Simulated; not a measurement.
Saddle point of C$_{3}$H$_{7}$F, singlet (C₃H₇F (CC(C)F) → C₃H₆ (C=CC) + HF; bonds formed: F1–H8; bonds broken: F1–C2, C5–H8), PBE0-D4/def2-TZVP structure:

F1  (-1.790, 0.608, 0.039)
C2  (-0.077, -0.218, -0.430)
H3  (-0.537, -0.705, -1.283)
C4  (0.130, -1.043, 0.777)
C5  (0.511, 1.042, -0.609)
H6  (1.209, 1.393, 0.143)
H7  (0.640, 1.417, -1.617)
H8  (-0.710, 1.291, -0.240)
H9  (0.356, -0.422, 1.644)
H10  (-0.730, -1.674, 0.989)
H11  (0.997, -1.688, 0.586)
(Å)

Energies are electronic, without zero-point energy. Barriers and step energies count from the start structure reached by relaxing down the imaginary mode; all methods use the PBE0-D4 structures, on which another method's saddle can fall below an end. Computed with an electronic-structure code (basis: def2-TZVPP, with def2-QZVPP for the basis limit); correlated methods freeze the cores. B3LYP uses VWN-RPA correlation. Extrapolation: Hartree–Fock as exp(−7.88 √X), correlation as X^−2.97.

```json
{"method": "SPW92", "barrier (kJ/mol)": "209.8", "step energy (kJ/mol)": "77.0"}
{"method": "PBE-D4", "barrier (kJ/mol)": "213.7", "step energy (kJ/mol)": "54.9"}
{"method": "BLYP-D4", "barrier (kJ/mol)": "211.4", "step energy (kJ/mol)": "41.5"}
{"method": "r2SCAN-D4", "barrier (kJ/mol)": "231.6", "step energy (kJ/mol)": "64.1"}
{"method": "B97M-V", "barrier (kJ/mol)": "244.9", "step energy (kJ/mol)": "65.8"}
{"method": "PBE0-D4", "barrier (kJ/mol)": "245.3", "step energy (kJ/mol)": "64.5"}
{"method": "B3LYP-D4", "barrier (kJ/mol)": "237.2", "step energy (kJ/mol)": "51.4"}
{"method": "r2SCAN0-D4", "barrier (kJ/mol)": "?", "step energy (kJ/mol)": "68.9"}
{"method": "BHLYP-D4", "barrier (kJ/mol)": "269.3", "step energy (kJ/mol)": "63.5"}
{"method": "CAM-B3LYP-D4", "barrier (kJ/mol)": "248.7", "step energy (kJ/mol)": "63.7"}
{"method": "wB97X-V", "barrier (kJ/mol)": "?", "step energy (kJ/mol)": "72.4"}
{"method": "wB97M-V", "barrier (kJ/mol)": "?", "step energy (kJ/mol)": "61.3"}
{"method": "B2PLYP", "barrier (kJ/mol)": "244.8", "step energy (kJ/mol)": "52.3"}
{"method": "PBE-QIDH", "barrier (kJ/mol)": "262.6", "step energy (kJ/mol)": "66.8"}
{"method": "RPA on PBE", "barrier (kJ/mol)": "256.1", "step energy (kJ/mol)": "57.6"}
{"method": "HF", "barrier (kJ/mol)": "307.9", "step energy (kJ/mol)": "63.6"}
{"method": "MP2", "barrier (kJ/mol)": "257.3", "step energy (kJ/mol)": "50.1"}
{"method": "CCSD", "barrier (kJ/mol)": "274.2", "step energy (kJ/mol)": "56.2"}
{"method": "CCSD(T)", "barrier (kJ/mol)": "260.4", "step energy (kJ/mol)": "52.6"}
```

Task: Fill in the withheld barriers. (Judge from chemistry; the value comes from the calculation.)

Result: The calculation gives: wB97M-V 247.5; r2SCAN0-D4 254.3; wB97X-V 256.8 kJ/mol. Each is the energy of the saddle less that of the start structure, by the same method.

For comparison, the barrier by CCSD(T) at an estimated basis limit (MP2 extrapolated from triple and quadruple zeta, plus CCSD(T) − MP2 in triple zeta) is 254.2 kJ/mol.

No T1 diagnostic of these runs exceeds 0.019.

For scale, one of the runs: CCSD(T)/def2-TZVPP, 222 basis functions, launched by `dft run in.yaml --threads 4 --pin off --events-out ev --progress --plain --max-ram 9574MiB`. The run took 23 s on 4 CPU threads of an Intel Xeon 6975P-C (shared host), with 4.2 GiB of host memory at its peak.
